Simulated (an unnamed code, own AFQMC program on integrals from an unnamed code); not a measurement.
## CH4BrClOSn⁺, doublet: AFQMC among the cluster methods

| atom | x (Å) | y (Å) | z (Å) |
| --- | --- | --- | --- |
| C | -1.4746 | -0.2534 | 0.1511 |
| O | -0.2998 | -0.9324 | -0.2130 |
| Sn | 1.4608 | -0.0629 | -0.2214 |
| Cl | 1.8602 | 0.7520 | 1.9380 |
| Br | 1.3705 | 1.9038 | -1.7308 |
| H | -1.6915 | 0.6043 | -0.5123 |
| H | -1.4444 | 0.1153 | 1.1928 |
| H | -2.3135 | -0.9630 | 0.0682 |
| H | 2.6206 | -1.2101 | -0.6898 |

Basis def2-SVP with its core potentials. Only valence electrons are correlated. Integrals, coupled cluster, full CI and functionals: unnamed code; the random walks run on the same integrals in our own AFQMC program. The CISD trial takes its coefficients from CCSD amplitudes. Released means that phaseless walkers are propagated on without the constraint, phases kept. ± is one standard error of the sampling. No spin–orbit coupling.

Determinant: UHF, the one that the program's search chose, which needn't be the lowest solution. The geometry is a PBE0/def2-SVP stationary point of this or a neighbouring charge and spin state.

No full CI on the walks' own integrals is used here. The released AFQMC energy serves as the reference, which it does only where one determinant dominates, the energy is flat over the last release times and near the phaseless one (40 meV or 2 meV an electron, half that with transition metals). On small molecules, where full CI could be run and the noise was under 10 meV, such values lay within 10 meV of it in 19 cases of 20, a flattering rate, since the rule was set on those same cases; what remains of the bias isn't in the error bar.

Cautions: no spin-orbit coupling; no relativity below Rb; inner d shell frozen; the released value is read at 0.63 1/Eh with a noise of 19 meV, more than in the cases checked, later times being too noisy (meV from the phaseless value at times in 1/Eh: -46 ± 19 at 0.21, -45 ± 18 at 0.42, -37 ± 19 at 0.63, -2485 ± 2404 at 0.90).

* T1 diagnostic: 0.0238
* weight of the determinant in the CISD state: 0.758
* ⟨S²⟩ of the determinant: 0.761
* size of the correlated space: 31 electrons in 94 orbitals

```
  level  correlation energy (eV)
    MP2                 -16.6382
   CCSD                 -18.3621
CCSD(T)                 -18.8462
```

Task: Estimate where AFQMC with the constraint released lies against CCSD(T) on the same integrals.

Result: 121.2 ± 18.6 meV below CCSD(T).

Reference: AFQMC with the constraint released, correlation energy -18.967 ± 0.019 eV.

```csv
level,E − E(reference) (meV),share of correlation (%)
CCSD(T),121.2 ± 18.6,99.36
ph-AFQMC/CISD,36.7 ± 22.6,99.81
```

Released energies are given only where the last usable release times agree within the noise; a slower fall can still hide under it.

Wall time with 9 atoms in the input: CCSD(T)/def2-SVP in the unnamed code, 44 s on one NVIDIA H100 GPU, with one thread of AMD EPYC 7R13 (Zen 3). The hosts and some GPUs were shared with other jobs. The unnamed code was a development build.
